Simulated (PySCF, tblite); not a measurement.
# C3H7+: Lewis adducts, NMR shifts, part 3 of 4

tblite 0.8.0 and PySCF 2.14.0. Atoms count from 0.

## 23. Single point (C₂H₆S): wB97X-D3(BJ)/ma-def2-TZVP

Geometry: PBE0-D3(BJ)/def2-SVP.

Job settings and geometry (Å):

```
{"job": {"kind": "sp", "xc": "wB97X", "basis": "ma-def2-TZVP", "d3": "d3bj", "grid": 2}, "charge": 0, "multiplicity": 1}
S      0.051502     0.234333    -1.117819
C      1.379491     0.028142     0.084205
C     -1.372190    -0.018097    -0.040888
H      2.326383     0.168410    -0.455576
H      1.374480    -0.980962     0.524634
H      1.320441     0.779093     0.887219
H     -1.414027     0.737700     0.758753
H     -2.270920     0.084341    -0.664896
H     -1.369734    -1.024391     0.405915
```

Log:

```text
coarse grid: 7520 points
cycle   1  E = -478.1057449737  dE =  7.623e-02  |g| = 2.086e-01  |ddm| = 1.906e+00
cycle   2  E = -478.1185766657  dE = -1.283e-02  |g| = 1.202e-01  |ddm| = 3.238e-01
cycle   3  E = -478.1219717181  dE = -3.395e-03  |g| = 3.122e-02  |ddm| = 1.060e-01
cycle   4  E = -478.1222423310  dE = -2.706e-04  |g| = 6.935e-03  |ddm| = 3.194e-02
cycle   5  E = -478.1222642862  dE = -2.196e-05  |g| = 2.098e-03  |ddm| = 1.385e-02
cycle   6  E = -478.1222661289  dE = -1.843e-06  |g| = 6.495e-04  |ddm| = 3.855e-03
final grid: 66400 points
cycle   7  E = -478.1192165552  dE = -2.230e-05  |g| = 2.842e-03  |ddm| = 1.832e-02
cycle   8  E = -478.1192174664  dE = -9.112e-07  |g| = 2.229e-03  |ddm| = 2.931e-03
cycle   9  E = -478.1192185313  dE = -1.065e-06  |g| = 1.381e-04  |ddm| = 1.298e-03
cycle  10  E = -478.1192185419  dE = -1.055e-08  |g| = 4.856e-05  |ddm| = 2.844e-04
cycle  11  E = -478.1192185429  dE = -1.079e-09  |g| = 1.345e-05  |ddm| = 8.416e-05
converged SCF energy = -478.1192185429
```

Run time: 2.5 s. Hardware: 1 thread of Arm Neoverse V2, shared host; peak memory 0.6 GiB.

## 24. Geometry optimisation with GFN2-xTB

This step treats C5H13O+, `CC(C)[O+](C)C`.

Job settings and geometry (Å):

```
{"job": {"kind": "relax", "xc": "GFN2-xTB", "basis": "xTB"}, "charge": 1, "multiplicity": 1}
C      1.284000     0.200500     0.165700
C      0.019800    -0.275300    -0.381200
C     -1.270900     0.017900     0.110100
H      1.900300    -0.663300     0.387900
H      1.186900     0.891100     1.031300
H      1.841300     0.639800    -0.680000
H      0.101300    -0.967200    -1.227500
H     -1.811600    -0.925200     0.293600
H     -1.858400     0.398700    -0.767600
H     -1.359800     0.701000     0.970500
O      0.156500    -1.570200     0.319100
C      1.362000    -2.251700     0.455100
C     -0.915200    -2.232900     0.932400
H      2.158000    -1.650800    -0.047900
H      1.651300    -2.370300     1.517400
H      1.334300    -3.244400    -0.000300
H     -1.068000    -3.229900     0.469600
H     -1.814700    -1.644800     0.760700
H     -0.759000    -2.372100     2.014500
```

Log:

```text
step      E/eV     max force
  0    -563.18364    6.284
  1    -565.54118    2.885
  2    -566.94401    2.165
  3    -567.79599    1.494
  4    -568.22178    1.408
  5    -568.53818    1.396
  6    -568.79526    1.268
  7    -568.96626    0.951
  8    -569.08037    0.643
  9    -569.14575    0.718
 10    -569.20655    0.569
 11    -569.27944    0.696
 12    -569.34046    0.604
 13    -569.38802    0.634
 14    -569.43169    0.554
 15    -569.46669    0.486
 16    -569.49490    0.487
 17    -569.52001    0.548
 18    -569.54268    0.566
 19    -569.56899    0.391
 20    -569.59810    0.429
 21    -569.61961    0.348
 22    -569.63501    0.327
 23    -569.64623    0.273
 24    -569.65533    0.256
 25    -569.66515    0.265
 26    -569.67495    0.221
 27    -569.68453    0.264
 28    -569.69263    0.246
 29    -569.69992    0.264
 30    -569.70719    0.254
 31    -569.71837    0.261
 32    -569.73158    0.392
 33    -569.74851    0.402
 34    -569.76228    0.279
 35    -569.77245    0.218
 36    -569.77927    0.231
 37    -569.78837    0.291
 38    -569.79960    0.272
 39    -569.80842    0.219
 40    -569.80885    0.318
 41    -569.81761    0.159
 42    -569.82129    0.128
 43    -569.83104    0.125
 44    -569.83436    0.098
 45    -569.83675    0.104
 46    -569.83799    0.089
 47    -569.83938    0.082
 48    -569.84063    0.080
 49    -569.84249    0.098
 50    -569.84469    0.133
 51    -569.84744    0.141
 52    -569.85028    0.105
 53    -569.85304    0.112
 54    -569.85580    0.118
 55    -569.85911    0.158
 56    -569.86336    0.198
 57    -569.86791    0.174
 58    -569.87107    0.140
 59    -569.87397    0.123
 60    -569.87572    0.081
 61    -569.87724    0.063
 62    -569.87779    0.057
 63    -569.87849    0.049
 64    -569.87908    0.057
 65    -569.87957    0.053
 66    -569.88007    0.049
 67    -569.88066    0.057
 68    -569.88131    0.048
 69    -569.88184    0.043
 70    -569.88220    0.039
 71    -569.88249    0.040
 72    -569.88282    0.041
 73    -569.88317    0.041
 74    -569.88346    0.041
 75    -569.88366    0.030
 76    -569.88383    0.028
 77    -569.88403    0.033
 78    -569.88425    0.030
 79    -569.88446    0.031
 80    -569.88467    0.027
 81    -569.88496    0.037
 82    -569.88541    0.050
 83    -569.88599    0.048
 84    -569.88653    0.050
 85    -569.88692    0.043
 86    -569.88723    0.035
 87    -569.88754    0.042
 88    -569.88789    0.043
 89    -569.88821    0.040
 90    -569.88848    0.031
 91    -569.88864    0.021
 92    -569.88874    0.021
 93    -569.88879    0.017
 94    -569.88884    0.017
 95    -569.88889    0.015
 96    -569.88894    0.013
 97    -569.88896    0.013
 98    -569.88899    0.011
 99    -569.88902    0.012
100    -569.88905    0.009
```

Step by step: (not every step is listed)

```csv
step,energy from step 0 (eV),largest force (eV/Å)
0,0.0000,6.2836
1,-2.3575,2.8853
2,-3.7604,2.1651
3,-4.6123,1.4936
4,-5.0381,1.4076
5,-5.3545,1.3960
6,-5.6116,1.2677
7,-5.7826,0.9512
8,-5.8967,0.6434
16,-6.3113,0.4870
24,-6.4717,0.2556
32,-6.5479,0.3922
40,-6.6252,0.3185
48,-6.6570,0.0799
56,-6.6797,0.1985
64,-6.6954,0.0566
72,-6.6992,0.0413
80,-6.7010,0.0272
88,-6.7043,0.0428
95,-6.7052,0.0152
96,-6.7053,0.0129
97,-6.7053,0.0130
98,-6.7054,0.0114
99,-6.7054,0.0117
100,-6.7054,0.0086
```

Close pairs (by a distance rule), those that changed most:

```csv
bond,before (Å),after (Å),change (Å)
C1–C2,1.412,1.516,+0.104
C0–C1,1.457,1.519,+0.062
O10–C11,1.391,1.442,+0.050
O10–C12,1.401,1.443,+0.041
C2–H8,1.123,1.087,-0.035
C1–O10,1.478,1.512,+0.034
C11–H13,1.117,1.087,-0.030
C0–H4,1.112,1.087,-0.024
```

The end geometry stands in the next job.

## 25. Harmonic vibrations with GFN2-xTB

Job settings and geometry (Å):

```
{"job": {"kind": "ir", "xc": "GFN2-xTB", "basis": "xTB"}, "charge": 1, "multiplicity": 1}
C      1.192534     0.482476     0.041247
C      0.130237    -0.573675    -0.211823
C     -1.253198     0.045481    -0.184984
H      2.204622     0.095285    -0.026320
H      1.052872     0.929479     1.022479
H      1.095753     1.266420    -0.704116
H      0.292606    -1.086536    -1.166480
H     -2.040461    -0.660580    -0.432536
H     -1.276954     0.827959    -0.939595
H     -1.460728     0.512642     0.774442
O      0.298941    -1.614772     0.871738
C      1.371215    -2.526578     0.559617
C     -0.887019    -2.356131     1.225898
H      2.261233    -1.955186     0.306686
H      1.581851    -3.121421     1.447905
H      1.105428    -3.185611    -0.270317
H     -1.289202    -2.907776     0.374169
H     -1.629027    -1.666026     1.619803
H     -0.612769    -3.054860     2.015751
```

Log:

```text
mode    cm-1     km/mol
  1      26.7      0.14
  2     146.3      0.39
  3     188.7      0.05
  4     231.0      0.32
  5     283.5      0.31
  6     323.3      1.01
  7     332.0      1.48
  8     393.8      0.12
  9     408.7      0.62
 10     434.2      0.75
 11     485.5      2.55
 12     694.4     40.47
 13     893.8     77.77
 14     925.5     13.69
 15     947.1      2.21
 16     952.5      3.85
 17     993.9     29.38
 18    1066.0     10.48
 19    1073.0     30.63
 20    1102.2     14.76
 21    1136.0     10.36
 22    1159.0      9.96
 23    1171.9      7.72
 24    1178.5      7.85
 25    1274.6     17.88
 26    1301.9      4.16
 27    1385.9      6.86
 28    1403.4     24.46
 29    1410.0     35.25
 30    1420.1     18.92
 31    1426.1      6.95
 32    1433.3     15.91
 33    1438.6     26.01
 34    1445.0     33.78
 35    1466.1     28.55
 36    1473.0     15.34
 37    1481.4     11.63
 38    1493.1     10.98
 39    2931.7     12.93
 40    2994.4      3.04
 41    3003.6      2.51
 42    3032.3      0.43
 43    3036.2      0.64
 44    3050.3      3.64
 45    3056.4      2.23
 46    3057.8      3.28
 47    3059.8      5.23
 48    3063.9      2.47
 49    3064.2      6.81
 50    3068.4      6.58
 51    3075.0      1.18
ZPE 453.947  H(298)-E 478.502  G(298)-E 370.864 kJ/mol  S 361.02 J/(mol K)
```

The strongest bands and the atoms that carry them (share of the mass-weighted mode):

```csv
cm⁻¹,km/mol,atoms
694,40.5,"C1 37 %, O10 25 %"
894,77.8,"O10 31 %, C11 23 %, C12 23 %, H13 11 %"
994,29.4,"O10 26 %, C12 15 %, C11 14 %, H18 12 %"
1073,30.6,"H15 15 %, H14 14 %, H8 10 %"
1410,35.2,"H8 15 %, H9 15 %, H7 11 %, C2 10 %"
1439,26.0,"H16 26 %, H15 17 %, H18 16 %, H13 16 %"
1445,33.8,"H14 23 %, H18 13 %, H13 12 %"
1466,28.6,"H4 31 %, H3 23 %"
```

## 26. Relaxing the molecule at PBE0-D3(BJ)/def2-SVP

This step treats C₅H₁₃O+, `CC(C)[O+](C)C`.

Settings changed since step 25:

```diff
@@ -1,2 +1,2 @@
-{"job": {"kind": "ir", "xc": "GFN2-xTB", "basis": "xTB"}, "charge": 1, "multiplicity": 1}
+{"job": {"xc": "PBE0", "basis": "def2-SVP", "d3": "d3bj", "grid": 1, "kind": "geom"}, "charge": 1, "multiplicity": 1}
 C      1.192534     0.482476     0.041247
```

Log:

```text
step   0  E = -272.77076729  max force = 0.030702
step   1  E = -272.77462442  max force = 0.006723
step   2  E = -272.77491023  max force = 0.002093
step   3  E = -272.77507429  max force = 0.001748
step   4  E = -272.77521569  max force = 0.001844
step   5  E = -272.77528853  max force = 0.000644
step   6  E = -272.77531856  max force = 0.000249
step   7  E = -272.77533782  max force = 0.000698
step   8  E = -272.77534284  max force = 0.001141
step   9  E = -272.77535376  max force = 0.000589
step  10  E = -272.77536538  max force = 0.000390
optimisation converged
```

Run time: 77 s. Hardware: 1 thread of Arm Neoverse V2, shared host; peak memory 0.64 GiB.

Step by step:

```csv
step,energy from step 0 (eV),largest force component (eV/Å)
0,0.0000,1.5788
1,-0.1050,0.3457
2,-0.1127,0.1076
3,-0.1172,0.0899
4,-0.1210,0.0948
5,-0.1230,0.0331
6,-0.1238,0.0128
7,-0.1244,0.0359
8,-0.1245,0.0587
9,-0.1248,0.0303
10,-0.1251,0.0201
```

Close pairs (by a distance rule), those that changed most:

```csv
bond,before (Å),after (Å),change (Å)
C1–O10,1.512,1.543,+0.031
C0–C1,1.519,1.503,-0.016
C0–H5,1.086,1.100,+0.014
C2–H8,1.087,1.101,+0.013
C1–C2,1.516,1.503,-0.013
C0–H3,1.086,1.099,+0.013
C0–H4,1.087,1.100,+0.012
C2–H7,1.086,1.098,+0.012
```

The next job starts from the end point, and lists it.

```csv
at the end point,value
point group (found at 0.08 Å tolerance),C1
"rotational constants (GHz, main isotopes)","4.354, 2.792, 2.131"
```

## 27. Single point (C₅H₁₃O+): wB97X-D3(BJ)/ma-def2-TZVP

Geometry: PBE0-D3(BJ)/def2-SVP.

Job settings and geometry (Å):

```
{"job": {"kind": "sp", "xc": "wB97X", "basis": "ma-def2-TZVP", "d3": "d3bj", "grid": 2}, "charge": 1, "multiplicity": 1}
C      1.122923     0.562244     0.303822
C      0.239465    -0.511641    -0.265743
C     -1.186325    -0.110615    -0.519716
H      2.147516     0.207264     0.481126
H      0.711835     0.959427     1.243202
H      1.180400     1.389695    -0.418806
H      0.667721    -0.962281    -1.172610
H     -1.812068    -0.945354    -0.863212
H     -1.163464     0.626551    -1.336581
H     -1.653037     0.384015     0.343608
O      0.311341    -1.690182     0.728275
C      1.272129    -2.722584     0.401206
C     -0.853660    -2.138519     1.463550
H      2.173892    -2.222429     0.032752
H      1.499143    -3.262832     1.327537
H      0.848399    -3.394679    -0.358800
H     -1.487235    -2.766529     0.822869
H     -1.389464    -1.251174     1.810332
H     -0.477807    -2.703518     2.324262
```

Log:

```text
coarse grid: 14576 points
cycle   1  E = -273.4917760205  dE =  9.284e-01  |g| = 4.237e-01  |ddm| = 2.808e+00
cycle   2  E = -273.5262512301  dE = -3.448e-02  |g| = 2.687e-01  |ddm| = 7.437e-01
cycle   3  E = -273.5413313636  dE = -1.508e-02  |g| = 3.892e-02  |ddm| = 2.015e-01
cycle   4  E = -273.5416685916  dE = -3.372e-04  |g| = 2.159e-02  |ddm| = 8.642e-02
cycle   5  E = -273.5417536879  dE = -8.510e-05  |g| = 4.526e-03  |ddm| = 2.315e-02
cycle   6  E = -273.5417578999  dE = -4.212e-06  |g| = 1.562e-03  |ddm| = 9.062e-03
final grid: 137088 points
cycle   7  E = -273.5291223903  dE = -6.890e-05  |g| = 8.237e-03  |ddm| = 7.524e-02
cycle   8  E = -273.5291213412  dE =  1.049e-06  |g| = 8.945e-03  |ddm| = 1.049e-02
cycle   9  E = -273.5291337240  dE = -1.238e-05  |g| = 6.479e-04  |ddm| = 4.262e-03
cycle  10  E = -273.5291338076  dE = -8.358e-08  |g| = 2.261e-04  |ddm| = 1.010e-03
cycle  11  E = -273.5291338210  dE = -1.344e-08  |g| = 2.182e-05  |ddm| = 4.044e-04
cycle  12  E = -273.5291338212  dE = -2.206e-10  |g| = 7.556e-06  |ddm| = 7.749e-05
converged SCF energy = -273.5291338212
```

Wall time 19 s (1 thread of Arm Neoverse V2, shared host); peak memory 1.2 GiB.

## 28. Single point (C2H6O): wB97X-D3(BJ)/ma-def2-TZVP

Geometry: PBE0-D3(BJ)/def2-SVP.

Job settings and geometry (Å):

```
{"job": {"kind": "sp", "xc": "wB97X", "basis": "ma-def2-TZVP", "d3": "d3bj", "grid": 2}, "charge": 0, "multiplicity": 1}
O      0.090866    -0.182888    -0.751794
C      1.141785    -0.196939     0.159034
C     -1.124069     0.175513    -0.176863
H      2.054049    -0.491665    -0.378656
H      1.311786     0.799078     0.616902
H      0.971995    -0.920233     0.982815
H     -1.428697    -0.525791     0.626960
H     -1.892942     0.157598    -0.962104
H     -1.094843     1.194315     0.261168
```

Log:

```text
coarse grid: 6984 points
cycle   1  E = -155.0998053042  dE =  2.352e-01  |g| = 5.225e-01  |ddm| = 1.832e+00
cycle   2  E = -155.0978419776  dE =  1.963e-03  |g| = 5.693e-01  |ddm| = 5.525e-01
cycle   3  E = -155.1501465572  dE = -5.230e-02  |g| = 3.273e-02  |ddm| = 2.566e-01
cycle   4  E = -155.1503540635  dE = -2.075e-04  |g| = 9.419e-03  |ddm| = 3.079e-02
cycle   5  E = -155.1503754172  dE = -2.135e-05  |g| = 2.888e-03  |ddm| = 1.097e-02
cycle   6  E = -155.1503775359  dE = -2.119e-06  |g| = 3.989e-04  |ddm| = 3.122e-03
final grid: 65856 points
cycle   7  E = -155.1464379867  dE = -3.106e-05  |g| = 5.112e-03  |ddm| = 2.312e-02
cycle   8  E = -155.1464377545  dE =  2.323e-07  |g| = 5.335e-03  |ddm| = 4.494e-03
cycle   9  E = -155.1464421283  dE = -4.374e-06  |g| = 3.271e-04  |ddm| = 2.217e-03
cycle  10  E = -155.1464421488  dE = -2.050e-08  |g| = 1.412e-04  |ddm| = 3.285e-04
cycle  11  E = -155.1464421538  dE = -5.057e-09  |g| = 1.840e-05  |ddm| = 1.192e-04
converged SCF energy = -155.1464421538
```

Wall time 2.1 s (1 thread of Arm Neoverse V2, shared host); peak memory 0.59 GiB.

## 29. Lewis adducts: wB97X-D3(BJ)/ma-def2-TZVP

This step combines the energies above: geometries from PBE0-D3(BJ)/def2-SVP, zero-point and thermal terms from GFN2-xTB.

Job settings and geometry (Å):

```
{"job": {"kind": "la", "atoms": [1], "partners": ["H-", "F-", "Me2S", "Me2O"], "geom": {"xc": "PBE0", "basis": "def2-SVP", "d3": "d3bj", "grid": 1}, "level": {"xc": "wB97X", "basis": "ma-def2-TZVP", "d3": "d3bj"}}, "charge": 1, "multiplicity": 1}
C      1.267709     0.206591     0.171029
C      0.030484    -0.283931    -0.358166
C     -1.288311     0.025477     0.106956
H      1.902745    -0.677952     0.408510
H      1.190111     0.894927     1.019960
H      1.852265     0.641515    -0.671201
H      0.100857    -0.973005    -1.216498
H     -1.823073    -0.934173     0.288566
H     -1.867389     0.405493    -0.766350
H     -1.350410     0.703713     0.965235
```

Output (the driver's rows laid out field by field):

```text
Lewis adducts, wB97X-D3(BJ)/ma-def2-TZVP // PBE0-D3(BJ)/def2-SVP

row 1
  formula                 C3H8
  charge                  0
  multiplicity            1
  smiles                  CCC
  kept                    yes
  pieces                  1
  point_group             C2v
  partner                 H-
  start_atom              1
  bound_to                1 C 1.104
  nearest                 1 C 1.104
  parent_bonds_kept       yes
  electronic              1059.33
  enthalpy                1020.7
  free_energy             986.73
  partner_charge          0.123

row 2
  formula                 C3H7F
  charge                  0
  multiplicity            1
  smiles                  CC(C)F
  kept                    yes
  pieces                  1
  point_group             Cs
  partner                 F-
  start_atom              1
  bound_to                1 C 1.386
  nearest                 1 C 1.386
  parent_bonds_kept       yes
  electronic              868.75
  enthalpy                850.78
  free_energy             814.01
  partner_charge          -0.353

row 3
  formula                 C5H13S
  charge                  1
  multiplicity            1
  smiles                  CC(C)[S+](C)C
  kept                    yes
  pieces                  1
  point_group             Cs
  partner                 Me2S
  start_atom              1
  bound_to                1 C 1.848
  nearest                 1 C 1.848
  parent_bonds_kept       yes
  electronic              264.14
  enthalpy                245.02
  free_energy             193.0
  partner_charge          0.862

row 4
  formula                 C5H13O
  charge                  1
  multiplicity            1
  smiles                  CC(C)[O+](C)C
  kept                    yes
  pieces                  1
  point_group             C1
  partner                 Me2O
  start_atom              1
  bound_to                1 C 1.543
  nearest                 1 C 1.543
  parent_bonds_kept       yes
  electronic              177.53
  enthalpy                155.09
  free_energy             102.27
  partner_charge          0.555
```

Run time: 3.3 min. Hardware: 1 thread of Arm Neoverse V2, shared host; peak memory 0.59 GiB.

Some single points behind these values are not shown above.

Energy given off on binding (kJ/mol, gas phase, 298 K for the thermal columns):

```csv
partner,nearest atom,electronic,enthalpy,free energy
H-,"C1, 1.10 Å",1059.3,1020.7,986.7
F-,"C1, 1.39 Å",868.8,850.8,814.0
Me2S,"C1, 1.85 Å",264.1,245.0,193.0
Me2O,"C1, 1.54 Å",177.5,155.1,102.3
```

## 30. NMR shifts: GIAO PBE0/pcSseg-1

Settings changed since step 29:

```diff
@@ -1,2 +1,2 @@
-{"job": {"kind": "la", "atoms": [1], "partners": ["H-", "F-", "Me2S", "Me2O"], "geom": {"xc": "PBE0", "basis": "def2-SVP", "d3": "d3bj", "grid": 1}, "level": {"xc": "wB97X", "basis": "ma-def2-TZVP", "d3": "d3bj"}}, "charge": 1, "multiplicity": 1}
+{"job": {"kind": "nmr", "xc": "PBE0", "basis": "pcSseg-1", "pop": false}, "charge": 1, "multiplicity": 1}
 C      1.267709     0.206591     0.171029
```

With the program's defaults for keys left out, this is: GIAO PBE0/pcSseg-1 NMR shielding, non-relativistic, gas phase.

Log:

```text
coarse grid: 7600 points
cycle   1  E = -117.9937245087  dE =  3.890e-01  |g| = 3.084e-01  |ddm| = 2.489e+00
cycle   2  E = -117.9833028988  dE =  1.042e-02  |g| = 3.801e-01  |ddm| = 5.244e-01
cycle   3  E = -118.0182696566  dE = -3.497e-02  |g| = 2.764e-02  |ddm| = 2.543e-01
cycle   4  E = -118.0184264671  dE = -1.568e-04  |g| = 1.373e-02  |ddm| = 3.305e-02
cycle   5  E = -118.0184757358  dE = -4.927e-05  |g| = 1.409e-03  |ddm| = 1.117e-02
cycle   6  E = -118.0184762678  dE = -5.320e-07  |g| = 3.154e-04  |ddm| = 1.553e-03
final grid: 71232 points
cycle   7  E = -118.0355217474  dE = -1.504e-05  |g| = 5.390e-03  |ddm| = 1.457e-02
cycle   8  E = -118.0355216225  dE =  1.249e-07  |g| = 5.481e-03  |ddm| = 7.381e-03
cycle   9  E = -118.0355294093  dE = -7.787e-06  |g| = 2.706e-04  |ddm| = 3.813e-03
cycle  10  E = -118.0355294248  dE = -1.547e-08  |g| = 1.074e-04  |ddm| = 2.748e-04
cycle  11  E = -118.0355294276  dE = -2.821e-09  |g| = 1.767e-05  |ddm| = 7.886e-05
cycle  12  E = -118.0355294277  dE = -7.694e-11  |g| = 1.428e-06  |ddm| = 1.776e-05
converged SCF energy = -118.0355294277

GIAO shielding tensors (ppm)
atom      isotropic    diamagn.    paramagn.     s11        s22        s33       span
  0 C      126.816     252.749    -125.933     71.437    147.034    161.977     90.541
  1 C     -152.839     260.639    -413.478   -384.104   -231.993    157.580    541.684
  2 C      126.808     252.751    -125.943     71.436    147.013    161.977     90.541
  3 H       26.418      26.204       0.214     23.317     24.903     31.034      7.718
  4 H       26.587      28.841      -2.254     23.964     26.710     29.088      5.123
  5 H       26.376      26.220       0.156     23.328     24.863     30.939      7.611
  6 H       18.713      30.103     -11.390      7.478     22.055     26.605     19.127
  7 H       26.367      26.238       0.129     23.325     24.858     30.916      7.591
  8 H       26.429      26.197       0.232     23.319     24.910     31.057      7.738
  9 H       26.587      28.843      -2.256     23.964     26.709     29.087      5.123
```

Wall time 2.2 s (1 thread of Arm Neoverse V2, shared host).

Shifts follow as δ = σ(reference) − σ, with reference shieldings (ppm) from runs at the same level and on the same kind of geometry: 1H TMS 31.27, 13C TMS 184.4. The references are single molecules in the gas phase. Atoms listed in one row are averaged.

```csv
atoms,environment,σ (ppm),δ (ppm)
C1,carbocation centre,-152.8,337.2
"C0, C2",methyl carbon,126.8,57.6
H6,hydrogen on a carbocation centre,18.71,12.55
"H3, H4, H5, H7, H8, H9",hydrogen on a methyl carbon,26.46,4.81
```

[end of part 3 of 4]
